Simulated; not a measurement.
Stretching the C1–N2 bond in CHN (SMILES C#N) (multiplicity 1 held, fragments rigid). Energies count from the point at 1.146 Å.
Geometry at that point (charge 0, multiplicity 1):
```xyz
3

C      0.00000     0.00000    -0.49688
N      0.00000     0.00000     0.64928
H      0.00000     0.00000    -1.56363
```

R- and RO- levels are restricted; in cc, def2 and unpolarised 6-31G sets they are followed outwards from rest. Active spaces are followed from a long bond inwards. Left out are points that failed, MP2 points that dive below the minimum, coupled-cluster points behind a jump of the amplitudes or a sharp parting from full CI or MRCI, small-basis points behind a change of solution, and semi-empirical points at long bonds. Of the coupled-cluster curves, these end over 12 kcal/mol above U-CCSD(T), on another limit or by the restricted method's failure: R-CCSDT/cc-pVDZ. Levels need not reach the same state. R-SCS-MP2 steepens abruptly between 1.719 and 2.006 Å, so its points from there on may rest on another restricted solution.

Cores are frozen in the correlated methods.

Run with an electronic-structure code (Gaussian basis) for Hartree–Fock, density functionals and correlated methods. Each number belongs to the level named beside it.

Energies in kcal/mol.

```csv
R (Å),R-SCS-MP2/cc-pVDZ,R-CCSD(T)/cc-pVDZ,R-CCSDT/cc-pVDZ,"CASSCF(6,6)/cc-pVDZ","FIC-NEVPT4(SD) on CASSCF(6,6)/cc-pVDZ","FIC-MRCISD+Q on CASSCF(6,6)/cc-pVDZ"
0.917,159.8,159.8,159.7,157.0,160.7,160.2
1.032,36.7,36.4,36.3,35.2,36.8,36.6
1.146,0.0,0.0,0.0,0.0,0.0,0.0
1.261,5.5,6.8,6.9,7.7,6.2,6.5
1.375,29.1,33.1,33.4,34.6,31.9,32.3
1.547,72.7,82.8,83.7,84.8,80.4,81.2
1.719,118.3,127.9,129.4,130.1,125.2,126.2
2.006,225.1,173.3,179.5,179.7,177.6,178.8
2.292,?,192.9,199.9,200.5,203.5,204.7
2.636,314.3,200.2,left out,207.8,214.1,215.3
3.095,?,194.6,left out,210.0,217.6,218.8
3.668,?,172.5,337.2,210.6,218.5,219.7
```

### Question
Fill in the missing entries.

### Answer

- 3.668, R-SCS-MP2/cc-pVDZ: 314.6
- 2.292, R-SCS-MP2/cc-pVDZ: 286.6
- 3.095, R-SCS-MP2/cc-pVDZ: 323.0

Doubts at one or more of the structures used: a restricted determinant that unrestricted orbitals would lower (R-SCS-MP2/cc-pVDZ, R-CCSD(T)/cc-pVDZ, R-CCSDT/cc-pVDZ); other coupled-cluster roots lie near (R-CCSD(T)/cc-pVDZ, R-CCSDT/cc-pVDZ); T1 above 0.05 (R-CCSD(T)/cc-pVDZ, R-CCSDT/cc-pVDZ).

The program is a first-principles code.
